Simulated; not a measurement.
Equilibrium lattice constant a (Å) of 25 elemental solids other than molecular ones, computed with PBE (plane waves, PAW) and with B3LYP (VWN-RPA form) (PAW). The set holds measured phases with no doubt noted on the run or the magnetic state but for the caveats below. 12 more of the class have both values but aren't in it, for one of these reasons: built or high-temperature cells, doubts on the run or the magnetic state, unlike cells, values of zero, layered or molecular crystals, cells that aren't cubic. Solids without a value at one level (not run, failed, or a magnetic order lost), or held back for tests, aren't counted.

All rows, in order of the shift (worked out from unrounded values):

```json
[
 {"solid": "bcc V", "PBE": "2.997", "B3LYP (VWN-RPA form)": "2.986", "shift (%)": "-0.36"},
 {"solid": "diamond", "PBE": "3.572", "B3LYP (VWN-RPA form)": "3.568", "shift (%)": "-0.11"},
 {"solid": "bcc Li", "PBE": "3.435", "B3LYP (VWN-RPA form)": "3.434", "shift (%)": "-0.01"},
 {"solid": "bcc Na", "PBE": "4.197", "B3LYP (VWN-RPA form)": "4.205", "shift (%)": "+0.19"},
 {"solid": "diamond-structure Ge", "PBE": "5.761", "B3LYP (VWN-RPA form)": "5.775", "shift (%)": "+0.24"},
 {"solid": "grey tin (α-Sn)", "PBE": "6.655", "B3LYP (VWN-RPA form)": "6.674", "shift (%)": "+0.28"},
 {"solid": "diamond-structure Si", "PBE": "5.470", "B3LYP (VWN-RPA form)": "5.486", "shift (%)": "+0.29"},
 {"solid": "bcc Ta", "PBE": "3.319", "B3LYP (VWN-RPA form)": "3.332", "shift (%)": "+0.38"},
 {"solid": "fcc Ir", "PBE": "3.871", "B3LYP (VWN-RPA form)": "3.885", "shift (%)": "+0.38"},
 {"solid": "bcc W", "PBE": "3.184", "B3LYP (VWN-RPA form)": "3.196", "shift (%)": "+0.39"},
 {"solid": "fcc Rh", "PBE": "3.830", "B3LYP (VWN-RPA form)": "3.845", "shift (%)": "+0.39"},
 {"solid": "bcc Mo", "PBE": "3.161", "B3LYP (VWN-RPA form)": "3.174", "shift (%)": "+0.42"},
 {"solid": "fcc Al", "PBE": "4.040", "B3LYP (VWN-RPA form)": "4.061", "shift (%)": "+0.53"},
 {"solid": "fcc Sr", "PBE": "6.030", "B3LYP (VWN-RPA form)": "6.071", "shift (%)": "+0.68"},
 {"solid": "fcc Ca", "PBE": "5.526", "B3LYP (VWN-RPA form)": "5.569", "shift (%)": "+0.78"},
 {"solid": "bcc K", "PBE": "5.284", "B3LYP (VWN-RPA form)": "5.329", "shift (%)": "+0.86"},
 {"solid": "fcc Ni", "PBE": "3.519", "B3LYP (VWN-RPA form)": "3.549", "shift (%)": "+0.86"},
 {"solid": "fcc Pd", "PBE": "3.943", "B3LYP (VWN-RPA form)": "3.988", "shift (%)": "+1.15"},
 {"solid": "bcc Rb", "PBE": "5.670", "B3LYP (VWN-RPA form)": "5.749", "shift (%)": "+1.39"},
 {"solid": "fcc Pb", "PBE": "5.040", "B3LYP (VWN-RPA form)": "5.123", "shift (%)": "+1.63"},
 {"solid": "fcc Cu", "PBE": "3.629", "B3LYP (VWN-RPA form)": "3.690", "shift (%)": "+1.68"},
 {"solid": "fcc Au", "PBE": "4.158", "B3LYP (VWN-RPA form)": "4.229", "shift (%)": "+1.70"},
 {"solid": "fcc Ag", "PBE": "4.147", "B3LYP (VWN-RPA form)": "4.231", "shift (%)": "+2.01"},
 {"solid": "bcc Cs", "PBE": "6.162", "B3LYP (VWN-RPA form)": "6.311", "shift (%)": "+2.43"},
 {"solid": "bcc Ba", "PBE": "5.021", "B3LYP (VWN-RPA form)": "5.159", "shift (%)": "+2.74"}
]
```

The shift from PBE to B3LYP (VWN-RPA form) has a median of +0.53 %, and eight in ten lie between +0.07 % and +1.88 %; B3LYP (VWN-RPA form) is the larger in 22 of 25.

The program's runs of these crystals have no spin polarisation, but for fcc Ni. Meta-GGA and hybrid levels favour moments, which can bear on fcc Pd, bcc V, fcc Rh, fcc Ni.

Density-functional runs with spin start from parallel moments for fcc Ni.

Spin–orbit coupling is left out, also for the solids with elements from indium on (bcc Ta, bcc Ba, grey tin (α-Sn), bcc W, fcc Ir, bcc Cs, fcc Pb, fcc Au); its size isn't shown.

Caveats: the cell's volume, not its lattice constant, is over a tenth larger than the published one (B3LYP (VWN-RPA form): fcc Ag, fcc Pb, fcc Au); PBE closes the gap of diamond-structure Ge, a semiconductor in nature. The program's density-functional and Hartree–Fock values are scalar-relativistic unless marked +SOC, with PAW data made under PBE.
